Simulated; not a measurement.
Born–Oppenheimer molecular dynamics of BFH3N (6 atoms, charge 0, multiplicity 1). It starts at the highest image of a converged band. Of that band: Neighbouring images differ by up to 4.2 eV, so the band resolves the path poorly. A vibrational analysis at the climbing image gives one clearly imaginary mode, 1998i cm⁻¹: a first-order saddle point.

Method: RHF/cc-pVDZ.

```
ensemble                      : NVE (velocity Verlet)
time step                     : 0.5 fs
steps asked                   : 200
starting velocities drawn for : 100 K
seed                          : 4165
```

Frames 1 fs apart, positions in Å, forces in eV/Å.

Velocities at 55 fs (Å/ps):

```
B -19.29 5.49 2.78
N 0.87 -7.50 6.90
H 7.53 77.11 3.14
H 18.30 -27.57 3.22
H -61.48 52.89 -98.71
F 12.23 -3.03 -1.77
```

```xyz
6
Properties=species:S:1:pos:R:3:forces:R:3 time_fs=55 energy_less_start_eV=-1.639 T=3268
B 0.577 -0.351 -0.071 -7.69 6.01 0.43
N 0.727 -0.113 1.318 1.55 -0.78 -1.24
H -0.082 0.133 1.912 1.16 -0.56 -1.11
H 1.544 0.471 1.370 -0.09 0.01 1.26
H 0.591 0.570 -0.997 2.82 -2.40 0.31
F -0.969 -0.217 -0.285 2.25 -2.28 0.35
6
Properties=species:S:1:pos:R:3:forces:R:3 time_fs=56 energy_less_start_eV=-1.553 T=3106
B 0.554 -0.343 -0.068 -7.35 6.38 -0.51
N 0.728 -0.120 1.324 1.40 -0.34 -1.01
H -0.069 0.207 1.909 1.26 -0.84 -1.31
H 1.562 0.443 1.380 -0.10 -0.09 1.12
H 0.543 0.611 -1.093 2.78 -2.85 1.22
F -0.956 -0.221 -0.287 2.01 -2.26 0.49
6
Properties=species:S:1:pos:R:3:forces:R:3 time_fs=57 energy_less_start_eV=-1.664 T=3322
B 0.525 -0.329 -0.066 -6.73 6.34 -1.09
N 0.731 -0.128 1.330 1.46 -0.02 -1.00
H -0.044 0.273 1.895 1.01 -0.98 -1.20
H 1.578 0.415 1.399 -0.09 -0.21 0.91
H 0.521 0.625 -1.177 2.70 -2.93 1.76
F -0.943 -0.226 -0.288 1.65 -2.21 0.62
6
Properties=species:S:1:pos:R:3:forces:R:3 time_fs=58 energy_less_start_eV=-1.982 T=3933
B 0.490 -0.310 -0.064 -5.63 6.08 -1.45
N 0.734 -0.136 1.335 1.65 0.09 -1.21
H -0.009 0.330 1.869 0.46 -0.89 -0.82
H 1.595 0.385 1.428 -0.05 -0.33 0.64
H 0.526 0.610 -1.245 2.55 -2.85 2.14
F -0.928 -0.231 -0.290 1.02 -2.10 0.71
6
Properties=species:S:1:pos:R:3:forces:R:3 time_fs=59 energy_less_start_eV=-2.435 T=4807
B 0.450 -0.285 -0.064 -3.84 5.64 -1.64
N 0.739 -0.144 1.339 1.81 -0.01 -1.56
H 0.030 0.378 1.835 -0.21 -0.60 -0.28
H 1.610 0.351 1.462 0.02 -0.43 0.34
H 0.555 0.569 -1.292 2.31 -2.68 2.44
F -0.913 -0.238 -0.290 -0.08 -1.93 0.72
6
Properties=species:S:1:pos:R:3:forces:R:3 time_fs=60 energy_less_start_eV=-2.922 T=5746
B 0.406 -0.255 -0.066 -1.14 4.99 -1.60
N 0.744 -0.152 1.343 1.69 -0.14 -1.90
H 0.067 0.421 1.798 -0.75 -0.23 0.22
H 1.626 0.313 1.500 0.09 -0.49 0.03
H 0.605 0.502 -1.317 1.96 -2.41 2.67
F -0.898 -0.246 -0.291 -1.85 -1.72 0.58
6
Properties=species:S:1:pos:R:3:forces:R:3 time_fs=61 energy_less_start_eV=-3.331 T=6532
B 0.361 -0.220 -0.068 2.58 4.13 -1.23
N 0.751 -0.160 1.345 1.10 -0.02 -2.05
H 0.097 0.462 1.763 -0.86 -0.07 0.53
H 1.643 0.271 1.538 0.13 -0.51 -0.27
H 0.675 0.411 -1.315 1.48 -2.01 2.78
F -0.883 -0.255 -0.291 -4.43 -1.53 0.23
6
Properties=species:S:1:pos:R:3:forces:R:3 time_fs=62 energy_less_start_eV=-3.554 T=6961
B 0.319 -0.182 -0.072 7.13 3.13 -0.44
N 0.759 -0.168 1.345 0.10 0.49 -2.00
H 0.119 0.501 1.734 -0.54 -0.26 0.65
H 1.660 0.223 1.574 0.09 -0.47 -0.52
H 0.758 0.302 -1.287 0.91 -1.44 2.68
F -0.872 -0.265 -0.291 -7.69 -1.46 -0.36
6
Properties=species:S:1:pos:R:3:forces:R:3 time_fs=63 energy_less_start_eV=-3.549 T=6954
B 0.283 -0.141 -0.076 11.62 2.09 0.67
N 0.766 -0.176 1.344 -1.01 1.27 -1.85
H 0.136 0.538 1.710 -0.01 -0.65 0.69
H 1.679 0.172 1.605 -0.01 -0.38 -0.72
H 0.850 0.179 -1.234 0.31 -0.73 2.28
F -0.864 -0.275 -0.291 -10.91 -1.59 -1.07
6
Properties=species:S:1:pos:R:3:forces:R:3 time_fs=64 energy_less_start_eV=-3.408 T=6687
B 0.258 -0.099 -0.080 14.64 0.99 1.76
N 0.773 -0.183 1.342 -1.90 2.04 -1.68
H 0.153 0.569 1.693 0.44 -1.02 0.78
H 1.697 0.116 1.629 -0.15 -0.25 -0.87
H 0.946 0.050 -1.159 -0.22 0.01 1.64
F -0.861 -0.286 -0.292 -12.81 -1.77 -1.64
6
Properties=species:S:1:pos:R:3:forces:R:3 time_fs=65 energy_less_start_eV=-3.285 T=6451
B 0.245 -0.055 -0.082 15.10 -0.36 2.44
N 0.779 -0.188 1.339 -2.44 2.63 -1.51
H 0.174 0.590 1.684 0.65 -1.20 0.96
H 1.714 0.058 1.644 -0.28 -0.09 -0.97
H 1.039 -0.080 -1.068 -0.65 0.68 0.92
F -0.865 -0.298 -0.293 -12.38 -1.66 -1.83
6
Properties=species:S:1:pos:R:3:forces:R:3 time_fs=66 energy_less_start_eV=-3.223 T=6327
B 0.246 -0.012 -0.082 13.22 -2.14 2.56
N 0.783 -0.192 1.334 -2.63 2.99 -1.38
H 0.201 0.600 1.684 0.60 -1.15 1.21
H 1.729 0.000 1.651 -0.35 0.06 -1.01
H 1.126 -0.203 -0.969 -1.03 1.24 0.25
F -0.876 -0.311 -0.296 -9.81 -1.00 -1.63
```

Of the whole run (100 fs, mean temperature of the second half 4905 K): The conserved energy stayed within 2.4 meV per atom of its start (net change -0.86 meV per atom), so the integration is sound. The kinetic energy rose, since the run started high on the potential surface and went downhill. A run of 0.1 ps of so small a system gives no equilibrium averages. The orbitals stay closed-shell, which can raise the energy where a bond breaks towards radicals; this wasn't checked here.

Run time: 87 s on 1 thread of Arm Neoverse V1, with other jobs on the host, peak memory 0.086 GiB.
